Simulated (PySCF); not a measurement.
# `OC(F)(F)F`: 4 charge schemes on one density

Species: CHF₃O.
Structure used (PBE0-D3(BJ)/def2-SVP), in Å, numbered top down from 1:
```
atom  x, y, z in Å
O1     0.7672    0.2115   -0.7596
C2    -0.2560   -0.1515    0.0218
F3    -0.8356    0.8992    0.6115
F4    -1.1546   -0.7682   -0.7192
F5     0.1260   -0.9756    1.0031
H6     1.4160    0.6886   -0.2268
```

Density: PBE0/pcSseg-1 (PySCF); schemes: Mulliken, IAO, Hirshfeld and ESP-fitted. Isolated species at its PBE0-D3(BJ)/def2-SVP geometry, gas phase.

Tabulate the Mulliken, IAO, Hirshfeld and ESP-fitted charges.

In e:

```csv
atom,environment,Mulliken,IAO,Hirshfeld,ESP-fitted
O1,alcohol oxygen,-0.378,-0.494,-0.208,-0.554
C2,CF3 carbon,+0.894,+0.955,+0.312,+0.699
F3,fluorine of a CF3 group,-0.266,-0.291,-0.107,-0.218
F4,fluorine of a CF3 group,-0.239,-0.262,-0.084,-0.152
F5,fluorine of a CF3 group,-0.265,-0.291,-0.108,-0.216
H6,hydroxyl hydrogen,+0.254,+0.383,+0.196,+0.442
```

Mean size of the charges over all atoms: IAO 0.446 e, Mulliken 0.383 e, ESP-fitted 0.380 e, Hirshfeld 0.169 e. Each set sums to the total charge, 0, to within 0.001 e. The ESP scheme fits charges at the nuclei, held to the total charge, to the electrostatic potential on points at 1.4 to 2.0 times the van der Waals radii.

Lowest charge. All schemes agree: Mulliken O1 (-0.378); IAO O1 (-0.494); Hirshfeld O1 (-0.208); ESP-fitted O1 (-0.554).

Highest charge. All schemes agree: Mulliken C2 (+0.894); IAO C2 (+0.955); Hirshfeld C2 (+0.312); ESP-fitted C2 (+0.699).

Sum the charges by element, for elements with more than one atom.

```
element  atoms  Mulliken     IAO  Hirshfeld  ESP-fitted
      F      3    -0.770  -0.843     -0.300      -0.586
```

How many electrons does the IAO scheme count on F5?

Z − q = 9 − (-0.291) = 9.291.

The run behind these numbers computed NMR shieldings as well. Hardware: one thread, Arm Neoverse N1 (aarch64), no GPU, on a shared host. Cost: 6.6 s wall, 0.41 GiB resident at most.
